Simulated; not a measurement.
Input file:

```yaml
crystal:
  periodic: [false, false, false]
  atoms:
    - {symbol: Si, position_ang: [0.000000, 0.000000, 0.000000]}
    - {symbol: P, position_ang: [0.000000, 0.000000, 2.233000]}
basis:
  gaussian: {orbitals: 6-31G}
total_charge: 1
magnetization: {spin_polarized: false, initial_magnetization: 2}
hamiltonian: {xc: {name: PBE0}}
correlation: {method: ccsd, electrons: all}
output: {forces: true}
```

```sh
$ dft run in.yaml --threads 1 --pin off --events-out ev --progress --plain --max-ram 2393MiB
```

Output:

```
280 factors; integrals over basis functions are off by at most 1.2e-4 eV
mean field evaluation 1: about -17142.0456 eV, gradient 2.4e1 eV
mean field evaluation 2: about -17142.0482 eV, gradient 2.4e1 eV
mean field evaluation 4: about -17145.4118 eV, gradient 7.3e0 eV
mean field evaluation 8: about -17145.7735 eV, gradient 9.6e-2 eV
mean field evaluation 16: about -17146.0921 eV, gradient 2.0e0 eV
mean field evaluation 32: about -17145.7736 eV, gradient 8.7e-5 eV
mean field evaluation 64: about -17138.8612 eV, gradient 5.5e0 eV
mean field evaluation 96: about -17145.7736 eV, gradient 3.4e-4 eV
mean field -17146.14326383 eV, -630.1091428725 hartree, gradient 1.6e-6 eV, S^2 2.000000; 6 other end points of the search recorded, 0 dependent functions left out
unrestricted determinant -17122.34666126 eV, -629.2346338579 hartree, S^2 2.7231
reference -17122.11554970 eV, -629.2261406648 hartree; 15, 13 occupied and 11, 13 virtual orbitals, 280 factors
second order -2.13505001 eV of doubles, -0.22369435 eV of singles
cycle   1  -2.53909000 eV  change   -1.9e-1 eV  update   8.0e-2
cycle   2  -2.68808413 eV  change   -1.5e-1 eV  update   2.6e-2
cycle   3  -2.73644157 eV  change   -4.8e-2 eV  update   1.1e-2
cycle   4  -2.73642267 eV  change    1.9e-5 eV  update   2.7e-3
cycle   5  -2.73683960 eV  change   -4.2e-4 eV  update   9.9e-4
cycle   6  -2.73675682 eV  change    8.3e-5 eV  update   4.1e-4
cycle   7  -2.73676348 eV  change   -6.7e-6 eV  update   2.0e-4
cycle   8  -2.73683252 eV  change   -6.9e-5 eV  update   7.6e-5
cycle   9  -2.73681433 eV  change    1.8e-5 eV  update   2.3e-5
cycle  10  -2.73682206 eV  change   -7.7e-6 eV  update   6.4e-6
cycle  11  -2.73682208 eV  change   -1.5e-8 eV  update   2.1e-6
cycle  12  -2.73682292 eV  change   -8.4e-7 eV  update   7.4e-7
cycle  13  -2.73682252 eV  change    4.0e-7 eV  update   3.1e-7
cycle  14  -2.73682255 eV  change   -3.4e-8 eV  update   1.1e-7
the calculation of the forces begins
Total energy: -17124.85237226 eV, -629.3267170386 hartree
Atom 0 at     0.000000     0.000000     0.000000 Å, force    -0.000000     0.000000    -1.997189 eV/Å
Atom 1 at     0.000000     0.000000     2.233000 Å, force     0.000000    -0.000000     1.997189 eV/Å
Dipole moment:    -0.000000     0.000000    -0.504766 e Å
```

Forces (eV/Å):
```
Si   0.000  0.000 -1.997
P    0.000  0.000  1.997
```

Ran on 1 thread of Intel Xeon 6975P-C, shared host: 2.4 s wall, 0.12 GiB peak host memory.
